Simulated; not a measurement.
# CHNa (singlet): wave-function methods side by side at angle Na2–C1–H3 = 103.6°, 6-31G

The task here is to estimate one member of a computed series from the others.

The runs use an electronic-structure code, Gaussian basis; 6-31G, core rule «outside noble gas», up to 6 orbitals frozen.

Plan: UHF; CCSD(T) on RHF; CCSD(T) on UHF; BCCD(T) on RHF; CISD; CCSDT(Q) on RHF; CCSDT(Q) on UHF; CCSDTQ on RHF; CCSDTQ on UHF; CASSCF and MRCISD+Q, 2 electrons in 2 orbitals; CASSCF and NEVPT2, 2 electrons in 2 orbitals; Full CI.

30 further runs of the same task are left out: 16 for a known fault of the program, 10 that didn't finish, 4 set aside as unsound or not needed. Runs told in other sessions of the task aren't counted.

**The geometry**

The geometry derives from a PBE0/def2-TZVP stationary point (not a proven minimum). One angle is set to the value named; bond lengths are kept.

3 atoms, charge 0, spin multiplicity 1.

Atoms are counted from 1 here; the program's logs count them from 0.

Bond lengths: C1–Na2 2.359 Å, C1–H3 1.119 Å. Angles: Na2–C1–H3 103.6°.

Set-up of the first run:

Input file in.yaml:

```yaml
crystal:
  periodic: [false, false, false]
  atoms:
    - {symbol: C, position_ang: [0.000000, -0.241268, 1.479631]}
    - {symbol: Na, position_ang: [0.000000, 0.091046, -0.856021]}
    - {symbol: H, position_ang: [0.000000, 0.798340, 1.893291]}
basis:
  gaussian: {orbitals: 6-31G}
magnetization: {spin_polarized: true, initial_magnetization: 0}
hamiltonian: {xc: hf}
output: {orbitals: {seedname: orbitals}}
```

Started as:

```bash
> dft run in.yaml --threads 1 --pin off --events-out ev --progress --plain --max-ram 2393MiB
```

Among the steps run: UHF; CCSD(T) on RHF; CCSD(T) on UHF; BCCD(T) on RHF; CISD; CCSDT(Q) on RHF; CCSDT(Q) on UHF; CCSDTQ on RHF; CCSDTQ on UHF; CASSCF and MRCISD+Q, 2 electrons in 2 orbitals; CASSCF and NEVPT2, 2 electrons in 2 orbitals; Full CI.

One of the session's tables, all rows but one given; the rest of the session is left out.

| method | from FCI (meV) |
| --- | --- |
| RHF | +2818.0 |
| RMP2 | +772.2 |
| CISD | +301.5 |
| RCCSD | +138.7 |
| RCCSD(T) | +29.6 |
| BCCD(T) | +41.9 |
| RCCSDT | +16.7 |
| RCCSDT(Q) | +1.2 |
| RCCSDTQ | +0.7 |
| CASSCF pair | +2129.1 |
| NEVPT2 pair | +595.7 |
| MRCISD pair | +153.6 |
| MRCISD+Q pair | ? |
| FCI | 0 |

Estimate the missing values for MRCISD+Q pair.

**Answer.** from FCI (meV): +31.5. In the column «from FCI (meV)» it lies between RCCSD(T) (+29.6) and BCCD(T) (+41.9).

Left out of the table: UHF, UMP2, UCCSD, UCCSD(T), UCCSDT, UCCSDT(Q), UCCSDTQ (another determinant or state than the rows shown). UCCSDT(Q) lies 0.91 eV below the table's zero, so the state tabled may not be the lowest.

Caveats from the session: Warnings in the runs' records: large orbital response.

Timing: 12 timed runs behind this (inputs of 3 atoms) took 0.51 to 48 s of wall time each (median 0.96 s), on one thread of Arm Neoverse N1. Among them: BCCD(T)/6-31G, 0.6 s; CCSD(T)/6-31G (2 runs), 0.72 to 6 s each; CCSDT(Q)/6-31G (2 runs), 1.1 to 11 s each; CCSDTQ/6-31G (2 runs), 7 to 48 s each. The times give a sense of scale, and aren't a controlled comparison. The hosts were shared with other jobs. The program was a development build.
